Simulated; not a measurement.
**fcc Rh: work function of the (211) face by level of theory**

No measured value is used here.

```tsv
level (code)	value (eV)
PBE	4.86
PBEsol	4.98
r²SCAN	(withheld)
```

### Question
What belongs in the gaps?

### Answer

- r²SCAN, value (eV): 4.84

Computed faces are unreconstructed. Each level is taken at its own relaxed cell. The program's density-functional and Hartree–Fock values are scalar-relativistic unless marked +SOC, with PAW data made under PBE.
